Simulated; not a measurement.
# Si2H8O (built from SMILES O[SiH3].[SiH4]): search for a transition state

Wanted: the transition state of a four-centre ligand exchange (form Si1–Si7, O2–H6 and break Si1–O2, H6–Si7). The guess is relaxed with those distances held, a saddle search follows, and vibrations and two downhill relaxations check it.

Method: PBE0-D4, def2-SVP first, then def2-TZVP; program: unnamed code, Gaussian basis.

152 further runs of the same task are left out: 152 set aside as unsound or not needed.

## 1. Starting geometry

The guess: 11 atoms, charge 0, spin multiplicity 1.

Atoms are counted from 1 here; the program's logs count them from 0.

Bond lengths: Si1–O2 1.869 Å, Si1–H3 1.459 Å, Si1–H4 1.469 Å, Si1–H5 1.489 Å, O2–H6 1.119 Å, O2–H8 0.982 Å, Si7–H9 1.484 Å, Si7–H10 1.465 Å, Si7–H11 1.472 Å. Angles: O2–Si1–H3 104.3°, O2–Si1–H4 140.2°, O2–Si1–H5 86.2°, H3–Si1–H4 113.2°, H3–Si1–H5 103.0°, H4–Si1–H5 97.5°, Si1–O2–H6 91.0°, Si1–O2–H8 131.2°, H6–O2–H8 133.8°, H9–Si7–H10 102.6°, H9–Si7–H11 103.0°, H10–Si7–H11 105.5°.

As a file:

```xyz
11
H8OSi2
Si   -0.2138    0.6992   -0.9814
O     0.2895    1.4335    0.6622
H     1.0496    0.4569   -1.6699
H    -1.3568    0.0281   -1.6144
H    -0.5549    2.0903   -1.3876
H     0.4473    0.4133    1.0929
Si   -0.0384   -1.4318    0.5816
H     0.6177    2.3284    0.8975
H     0.9469   -1.8157    1.6232
H     0.1425   -2.4774   -0.4287
H    -1.3297   -1.7248    1.2245
```

Distances that are to change: Si1–Si7 2.65 Å, O2–H6 1.12 Å, Si1–O2 1.87 Å, H6–Si7 1.98 Å.

## 2. Relaxing the guess with the reacting distances held

File hold/in.yaml:

```yaml
crystal:
  periodic: [false, false, false]
  atoms:
    - {symbol: Si, position_ang: [-0.213800, 0.699200, -0.981400]}
    - {symbol: O, position_ang: [0.289500, 1.433500, 0.662200]}
    - {symbol: H, position_ang: [1.049600, 0.456900, -1.669900]}
    - {symbol: H, position_ang: [-1.356800, 0.028100, -1.614400]}
    - {symbol: H, position_ang: [-0.554900, 2.090300, -1.387600]}
    - {symbol: H, position_ang: [0.447300, 0.413300, 1.092900]}
    - {symbol: Si, position_ang: [-0.038400, -1.431800, 0.581600]}
    - {symbol: H, position_ang: [0.617700, 2.328400, 0.897500]}
    - {symbol: H, position_ang: [0.946900, -1.815700, 1.623200]}
    - {symbol: H, position_ang: [0.142500, -2.477400, -0.428700]}
    - {symbol: H, position_ang: [-1.329700, -1.724800, 1.224500]}
basis:
  gaussian: {orbitals: def2-SVP}
hamiltonian: {xc: pbe0, dispersion: d4}
relax: {f_tol: 0.04, max_steps: 150, escape_saddle: false, constraints: [{distance: [0, 6]}, {distance: [1, 5]}, {distance: [0, 1]}, {distance: [5, 6]}]}
```

The run is started by

```sh
$ dft run in.yaml --threads 4 --pin off --events-out ev --progress --plain --max-ram 9574MiB
```

The runs that follow: A starting Hessian; Saddle search in the small basis; Saddle search in triple zeta; Checking the order of the point; Relaxing after a step of 0.30 Å one way along the mode; Relaxing after a step of 0.30 Å the other way along the mode.

**Question.** What will these runs give? Wanted: imaginary mode; barrier from the start side; barrier from the end side; energy of the step; pairs that change; zero-point energy at the saddle.

As calculated:

| quantity | value |
| --- | --- |
| imaginary mode | 552i cm⁻¹ |
| barrier from the start side | 229.2 kJ/mol |
| barrier from the end side | 165.8 kJ/mol |
| energy of the step | +63.3 kJ/mol |
| pairs that change | Si1–Si7 formed, O2–H6 formed, Si1–O2 broken, H6–Si7 broken |
| zero-point energy at the saddle | 1.898 eV |

**Reading.** The point has a single imaginary mode (552i cm⁻¹), as a transition state must. It joins the planned start and end. At PBE0-D4/def2-TZVP the electronic barrier is 229.2 kJ/mol, about 92 kT at 298 K, and the step runs 63.3 kJ/mol uphill. A step off the saddle overshot and began above it in energy, so the link to its end is likely but not proven. Lower complexes than these ends may exist.

Timing: 160 of the runs behind this (inputs of 3 to 11 atoms) took 0.2 s to 2.5 min of wall time each (median 2.6 s), on 4 threads of Intel Xeon at 2.5 GHz. For example: PBE0-D4/def2-SVP (5 runs, 11 atoms), 1.4 to 85 s each; PBE0-D4/def2-TZVP relaxation (4 runs, 3 to 8 atoms), 1.7 to 26 s each; PBE0-D4/def2-TZVPP (7 runs, 3 to 11 atoms), 0.36 to 5.5 s each; PBE0-D4/def2-TZVP vibrational analysis (7 runs, 3 to 11 atoms), 1.5 s to 2.5 min each; PBE0-D4/def2-TZVP (2 runs, 11 atoms), 1.8 to 2.4 min each. The times give a sense of scale, and aren't a controlled comparison. The hosts were shared with other jobs. The program was a development build.
